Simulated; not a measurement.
Molecular dynamics of C4H4FS, charge -1

The input (input.yaml):

```yaml
crystal:
  periodic: [false, false, false]
  atoms:
    - { symbol: F, position_ang: [-1.099215, -0.475486, -3.416863] }
    - { symbol: C, position_ang: [0.313847, 0.595761, 1.274555] }
    - { symbol: C, position_ang: [-0.212276, 0.820728, -0.054624] }
    - { symbol: C, position_ang: [-0.267996, -0.260313, -0.918509] }
    - { symbol: S, position_ang: [0.387039, -1.633825, 0.020889] }
    - { symbol: C, position_ang: [0.684704, -0.703197, 1.465179] }
    - { symbol: H, position_ang: [0.406153, 1.372266, 2.041476] }
    - { symbol: H, position_ang: [-0.549928, 1.819693, -0.348607] }
    - { symbol: H, position_ang: [-0.771467, -0.392883, -2.431796] }
    - { symbol: H, position_ang: [1.10914, -1.142744, 2.368198] }
total_charge: -1
basis:
  gaussian: { orbitals: STO-3G }
hamiltonian:
  xc: pbe0
  dispersion: d4
md:
  timestep: 1.0
  n_steps: 600
  ensemble: nve
  temperature: 500.0
  initial_velocities: maxwell_boltzmann
  seed: 197186
scf:
  lower_state_search: "off"
```

Launched with:

```bash
$ dft run input.yaml --threads 1 --pin off --max-ram 2048MiB --backend cpu --events-out ev --progress --plain --runs-dir out
```

It starts from a relaxed structure.

Output, in part (step lines, the closing report, with atoms numbered from 0):

```
md step     0: t =     0.00 fs  T =   500.0 K  F+E_penalty+E_count = -17539.40148516 eV  E_kin = 0.517040 eV  conserved = -17538.88444516 eV  (13 SCF iters)
[... lines left out ...]
Total energy: -17539.10825340 eV, -644.5503398780 hartree
Atom 0 at    -1.011891    -0.591981    -3.378993 Å, force    -0.090551    -0.367962    -0.961541 eV/Å
Atom 1 at     0.390478     0.552019     1.320651 Å, force    -0.079620     0.860733    -0.458615 eV/Å
Atom 2 at    -0.234669     0.855738     0.017244 Å, force     0.532919     0.167005     0.051891 eV/Å
Atom 3 at    -0.353074    -0.186766    -0.900716 Å, force     0.339585     0.536662     0.962715 eV/Å
Atom 4 at     0.306263    -1.562542    -0.048330 Å, force     0.540378    -1.815015     0.522055 eV/Å
Atom 5 at     0.769141    -0.748734     1.437928 Å, force    -0.697691    -0.555020     0.206363 eV/Å
Atom 6 at     0.629161     1.247554     2.140002 Å, force    -0.461793     0.265864    -0.322373 eV/Å
Atom 7 at    -0.507852     1.874648    -0.297893 Å, force     0.040575    -0.063731     0.537698 eV/Å
Atom 8 at    -0.689383    -0.517217    -2.415571 Å, force    -0.231532     0.661317     0.592854 eV/Å
Atom 9 at     1.046616    -1.249903     2.397596 Å, force     0.107731     0.310147    -1.131047 eV/Å
Dipole moment:     0.332272    -0.261983     0.764426 e Å
```

The steps, from the saved trajectory:

```
time (fs)  T (K)  potential energy less start (eV)  conserved less start (meV/atom)
      0.0    500                             0.000                             0.00
     20.0    218                             0.297                             0.58
     40.0    247                             0.268                             0.66
     60.0    225                             0.287                             0.34
     80.0    232                             0.280                             0.35
    100.0    256                             0.257                             0.53
    120.0    200                             0.317                             0.68
    140.0    243                             0.269                             0.34
    160.0    199                             0.315                             0.38
    180.0    331                             0.180                             0.57
    200.0    261                             0.253                             0.61
    220.0    242                             0.270                             0.33
    240.0    249                             0.264                             0.42
    260.0    143                             0.376                             0.76
    280.0    295                             0.218                             0.58
    300.0    309                             0.200                             0.25
    320.0    197                             0.317                             0.39
    340.0    169                             0.350                             0.76
    360.0    291                             0.221                             0.45
    380.0    276                             0.234                             0.32
    400.0    279                             0.233                             0.44
    420.0    220                             0.296                             0.68
    440.0    185                             0.331                             0.60
    460.0    351                             0.156                             0.24
    480.0    284                             0.228                             0.46
    500.0    181                             0.338                             0.77
    520.0    239                             0.273                             0.37
    540.0    233                             0.279                             0.33
    560.0    210                             0.306                             0.65
    580.0    286                             0.228                             0.64
    600.0    221                             0.293                             0.45
```

The run went to its last step. The conserved energy stayed within 0.87 meV per atom of its start (net change 0.45 meV per atom), so the integration is sound. The temperature averaged 0.49 of the 500 K drawn at the start: a run that starts near a minimum puts about half its kinetic energy into the potential. A run of 0.6 ps of so small a system gives no equilibrium averages. Limits of this set-up: minimal basis, an anion without diffuse functions, the dipole of an ion depends on the origin.

The same pairs are bonded in the first frame and the last. Pairs count as bonded within 1.25 times the sum of covalent radii (0.12 Å more for H–H).

Last frame:

```xyz
10
Properties=species:S:1:pos:R:3
F -1.012 -0.592 -3.379
C 0.391 0.552 1.321
C -0.235 0.856 0.017
C -0.353 -0.187 -0.901
S 0.306 -1.562 -0.048
C 0.769 -0.749 1.438
H 0.629 1.248 2.140
H -0.508 1.875 -0.298
H -0.689 -0.517 -2.416
H 1.047 -1.250 2.398
```

Run time: 27 min on 1 thread of Arm Neoverse N1, on a shared host, peak memory 0.21 GiB.
